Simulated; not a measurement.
## Structure relaxation of AlRh₃

Method: DFT PBE, scalar-relativistic, plane waves, PAW. Cutoff 420 eV, Γ-centred k mesh, Gaussian smearing, no spin polarisation in the final step.

The start puts AlRh₃ on the Li3N structure type (P6/mmm, No. 191), with Al in place of N, Rh in place of Li, at a guessed volume.

```
CELL_PARAMETERS angstrom
3.94593 0.00000 0.00000
-1.97297 3.41728 0.00000
0.00000 0.00000 4.16452
ATOMIC_POSITIONS crystal
Al 0.00000 0.00000 0.00000
Rh 0.00000 0.00000 0.50000
Rh 0.33333 0.66667 0.00000
Rh 0.66667 0.33333 0.00000
```

Cell and atoms relax at zero pressure; the relaxation can't lower the symmetry of the start. After a coarse first stage the cell is made exact in the group found at 0.06 Å.

Formation energies are uncorrected and refer to the elements' standard structures at the same level.

(1) Which crystal results?

(2) What are its volume, energy, density and gap?

## Answers

(1) It keeps P6/mmm (No. 191). The result has the Li3N structure. Conventional cell: a = 4.374 Å, c = 4.565 Å. Around Al lie 2 Rh at 2.28 Å and 6 Rh at 2.53 Å; around Rh on Wyckoff site b (1 atom of the primitive cell) lie 2 Al at 2.28 Å; Rh on Wyckoff site c (2 atoms of the primitive cell) has 3 Al at 2.53 Å and 3 Rh at 2.53 Å.

```xyz
4
Lattice="4.3740 0.0000 0.0000 -2.1870 3.7880 0.0000 0.0000 0.0000 4.5645" Properties=species:S:1:pos:R:3 pbc="T T T"
Al    0.0000    0.0000    0.0000
Rh    0.0000    0.0000    2.2823
Rh    0.0000    2.5253    0.0000
Rh    2.1870    1.2627    0.0000
```

(2) The volume per atom is 18.91 Å³, the density is 7.37 g/cm³ and the energy over the elements is 0.68 eV/atom. The gap on the 12×12×10 mesh is 0 eV (a metal).

The final run used a 12×12×10 mesh on its 4-atom cell and 0.10 eV smearing. For metals, differences of a few meV/atom aren't resolved. A structure relaxed within its symmetry needn't be a true minimum. The steps took of the order of 70 core-seconds in all.

Cost: 3 runs of about 1.1 core-minutes in all, on Arm Neoverse V2 (shared hosts).